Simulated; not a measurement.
A made-up structure of CH2OS2, closed shell:

```json
{"atom": "S1", "x (Å)": "-1.0590", "y (Å)": "-1.2594", "z (Å)": "-0.2120"}
{"atom": "C2", "x (Å)": "0.1510", "y (Å)": "-0.3369", "z (Å)": "-0.7584"}
{"atom": "O3", "x (Å)": "0.2576", "y (Å)": "1.1759", "z (Å)": "1.3792"}
{"atom": "S4", "x (Å)": "0.7396", "y (Å)": "0.6800", "z (Å)": "-0.1567"}
{"atom": "H5", "x (Å)": "0.6196", "y (Å)": "-0.4786", "z (Å)": "-1.7320"}
{"atom": "H6", "x (Å)": "-0.4299", "y (Å)": "0.4954", "z (Å)": "1.4508"}
```

It is relaxed with PBE-D4/def2-SVP and then PBE0-D4/def2-TZVP. Atoms count as bonded within 1.22 times the sum of their covalent radii (H–H: 0.88 Å). The end point is not checked to be a true minimum.

Does its bonding change? (Judge from chemistry; the calculation decides.)

Computed: No: no bond forms or breaks.

Where it ends: The first stage lowers the energy by 4.67 eV in 9 steps. It ends as CH₂OS₂ ([OH][S][CH][S]):
```xyz
6
angstrom
S -1.0636 -1.1565 -0.0504
C 0.1558 -0.3489 -0.7826
O 0.1906 1.0765 1.3337
S 0.9489 0.9533 -0.0748
H 0.5422 -0.5901 -1.7722
H -0.4948 0.3419 1.3172
```

Labels in which every atom is bracketed show which atoms are joined, not bond orders.

For scale, one of the runs: PBE0-D4/def2-TZVP relaxation, 148 basis functions, launched by `dft run in.yaml --threads 2 --pin off --events-out ev --progress --plain --max-ram 4352MiB`. The run took about 15 s on 2 CPU threads of an Intel Xeon 6975P-C (shared host).
